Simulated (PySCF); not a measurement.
**doublet C2H6S−: levels of theory compared**

Wanted: a comparison of 6 runs (UHF/STO-3G, UHF/3-21G, UB3LYP/6-31G*, U-wB97M-V/def2-SVPD, UB2PLYP/def2-SVPD, USCS-MP2/def2-SVPD) of doublet C2H6S−. 

The calculation is run with PySCF 2.14.0.

1 further run of the same task is left out (set aside as unsound or not needed).

## Step 1: The structure to begin with

The species is C2H6S− (9 atoms), meant as a doublet with charge -1. SMILES of the parent species: `CCS`. The shape is that of a PBE0-D4/def2-TZVP optimisation. This is one conformer, not always the lowest. That shape belongs to the parent species and isn't relaxed for this state.

Bond lengths: C1–C2 1.514 Å, C2–S3 1.813 Å, C1–H4 1.091 Å, C1–H5 1.094 Å, C1–H6 1.093 Å, C2–H7 1.093 Å, C2–H8 1.092 Å, S3–H9 1.343 Å. Some angles: C1–C2–S3 114.1°, C1–C2–H7 110.8°, C1–C2–H8 111.5°, S3–C2–H7 104.0°, S3–C2–H8 109.1°, C2–C1–H4 111.0°, C2–C1–H5 110.6°, C2–C1–H6 111.0°, C2–S3–H9 96.8°, H7–C2–H8 106.9°.

## Step 2: The energy at UHF/STO-3G (run 1)

input.xyz

```xyz
9

C     -0.681060     0.352580    -0.582130
C      0.639520    -0.221900    -0.114960
S      0.539160    -1.132170     1.449440
H     -1.434960    -0.430450    -0.679020
H     -0.564240     0.844440    -1.552390
H     -1.058220     1.094540     0.125580
H      1.015160    -0.960450    -0.827390
H      1.403980     0.552440    -0.028340
H      0.140660    -0.099050     2.209210
```

input.py

```python
from pyscf import gto, scf

mol = gto.Mole()
mol.atom = 'input.xyz'
mol.spin = 1
mol.basis = 'sto-3g'
mol.charge = -1
mol.max_memory = 1860
mol.verbose = 3
mol.build()

hf = scf.UHF(mol)
hf.conv_tol = 1e-10
hf.kernel()
if not hf.converged:
    hf = hf.newton().run(hf.mo_coeff, hf.mo_occ)

etot = hf.e_tot
print('E(%s) = %.9f' % ('HF', etot))
```

Command:

```
OMP_NUM_THREADS=1 python input.py
```

What it wrote:

```text
converged SCF energy = -471.058244799153  <S^2> = 0.75940265  2S+1 = 2.0093807
E(HF) = -471.058244799
```

It took 0.72 s on 1 thread of Arm Neoverse V1, shared host; peak memory 0.099 GiB.

## Step 3: The energy at UHF/3-21G (run 2)

input.py

```python
from pyscf import gto, scf

mol = gto.Mole()
mol.atom = '''
C   -0.681060   0.352580  -0.582130
C    0.639520  -0.221900  -0.114960
S    0.539160  -1.132170   1.449440
H   -1.434960  -0.430450  -0.679020
H   -0.564240   0.844440  -1.552390
H   -1.058220   1.094540   0.125580
H    1.015160  -0.960450  -0.827390
H    1.403980   0.552440  -0.028340
H    0.140660  -0.099050   2.209210
'''
mol.verbose = 4
mol.charge = -1
mol.basis = '3-21g'
mol.spin = 1
mol.max_memory = 1860
mol.build()

myscf = scf.UHF(mol)
myscf.conv_tol = 1e-10
myscf.kernel()
if not myscf.converged:
    myscf = myscf.newton().run(myscf.mo_coeff, myscf.mo_occ)

energy = myscf.e_tot
print('E(%s) = %.9f' % ('HF', energy))
```

Command:

```
OMP_NUM_THREADS=1 python input.py
```

What it wrote:

```text
PySCF version 2.14.0

[... 117 lines left out ...]
converged SCF energy = -474.17202474154  <S^2> = 0.76080057  2S+1 = 2.0107716
E(HF) = -474.172024742
```

It took 0.82 s on 1 thread of Arm Neoverse V1, shared host; peak memory 0.1 GiB.

Run 3 isn't shown in full; the table further down has it.

## Step 4: The energy at U-wB97M-V/def2-SVPD (run 4)

input.py

```python
from pyscf import gto, dft

molecule = gto.M(
    atom='''
C     -1.287017     0.666280    -1.100066
C      1.208518    -0.419330    -0.217243
S      1.018865    -2.139491     2.739045
H     -2.711681    -0.813433    -1.283162
H     -1.066259     1.595760    -2.933592
H     -1.999746     2.068381     0.237312
H      1.918374    -1.814987    -1.563540
H      2.653138     1.043960    -0.053555
H      0.265809    -0.187177     4.174802
''',
    unit='bohr',
    charge=-1,
    verbose=4,
    spin=1,
    basis='def2-svpd',
    max_memory=1860,
)

mf = dft.UKS(molecule)
mf.xc = 'wb97m-v'
mf.conv_tol = 1e-10
mf.nlcgrids.level = 1
mf.grids.level = 5
mf.kernel()
if not mf.converged:
    mf = mf.newton().run(mf.mo_coeff, mf.mo_occ)

etot = mf.e_tot
print('E(%s) = %.9f' % ('WB97M-V', etot))
```

Command:

```
OMP_NUM_THREADS=1 python input.py
```

What it wrote:

```text
PySCF version 2.14.0

[... 68 lines left out ...]
WARN: HOMO 0.0129188875979143 >= LUMO 0.0129188875979129
[... 142 lines left out ...]
converged SCF energy = -477.691612720654  <S^2> = 0.75093251  2S+1 = 2.0009323
E(WB97M-V) = -477.691612721
```

Run time: 8.5 min. Hardware: 1 thread of Arm Neoverse V1, shared host; peak memory 0.7 GiB.

Run 5 isn't shown in full; the table further down has it.

## Step 5: The energy at USCS-MP2/def2-SVPD (run 6)

job.py

```python
from pyscf import gto, mp

molecule = gto.M(
    atom='''
C     -1.287017     0.666280    -1.100066
C      1.208518    -0.419330    -0.217243
S      1.018865    -2.139491     2.739045
H     -2.711681    -0.813433    -1.283162
H     -1.066259     1.595760    -2.933592
H     -1.999746     2.068381     0.237312
H      1.918374    -1.814987    -1.563540
H      2.653138     1.043960    -0.053555
H      0.265809    -0.187177     4.174802
''',
    unit='bohr',
    charge=-1,
    max_memory=1860,
    spin=1,
    basis='def2-svpd',
    verbose=3,
)

hf = molecule.UHF()
hf.conv_tol = 1e-10
hf.kernel()
if not hf.converged:
    hf = hf.newton().run(hf.mo_coeff, hf.mo_occ)

pt = mp.MP2(hf, frozen=7).run()
e_tot = hf.e_tot + 1.2 * pt.e_corr_os + pt.e_corr_ss / 3
print(f'total energy: {e_tot:.8f} hartree')
```

Command:

```
OMP_NUM_THREADS=1 python job.py
```

What it wrote:

```text
SCF not converged.
SCF energy = -476.495764024407 after 50 cycles  <S^2> = 0.75207835  2S+1 = 2.0020773
converged SCF energy = -476.499851583596  <S^2> = 0.75140705  2S+1 = 2.0014066
E(UMP2) = -476.965820986744  E_corr = -0.465969403148096
E(SCS-UMP2) = -476.964171051805  E_corr = -0.464319468208859
total energy: -476.96417105 hartree
```

Wall time 30 s (1 thread of Arm Neoverse V1, shared host); peak memory 0.36 GiB.

## Step 6: All runs side by side

```tsv
run	level	integration grid	nlc grid	energy (Eh)	HOMO energy (eV)	LUMO energy (eV)	⟨S²⟩	wall time
1	UHF/STO-3G	–	–	-471.058245	10.31	22.74	0.759	0.72 s
2	UHF/3-21G	–	–	-474.172025	4.09	11.97	0.761	0.82 s
3	UB3LYP/6-31G* (spherical functions)	5	–	-477.893575	5.38	7.27	0.751	23 s
4	U-wB97M-V/def2-SVPD	5	1	-477.691613	1.91	5.26	0.751	8.5 min
5	UB2PLYP/def2-SVPD	5	–	-477.543338	2.72	4.85	0.751	98 s
6	USCS-MP2/def2-SVPD	–	–	-476.964171	2.13	5.71	0.751	30 s
```

## Step 7: Results

| quantity | value |
| --- | --- |
| run 6: total energy | -476.96417 Eh |
| run 6: HOMO energy (Hartree–Fock orbitals) (highest over α and β) | 2.13 eV |
| run 6: LUMO energy (Hartree–Fock orbitals) (lowest over α and β) | 5.71 eV |
| run 6: correlation energy (7 core orbitals frozen) | -464.3 mEh |
| run 6: ⟨S²⟩ of the reference determinant | 0.751 |

What this shows: Totals of different functionals can't be ranked against each other. In runs 1, 2, 3, 4, 5, 6 the HOMO lies above zero, so the outermost electron may be held by the basis alone. In run 1 the basis is minimal, so the values are rough. All runs together took 11 min, the longest 8.5 min.
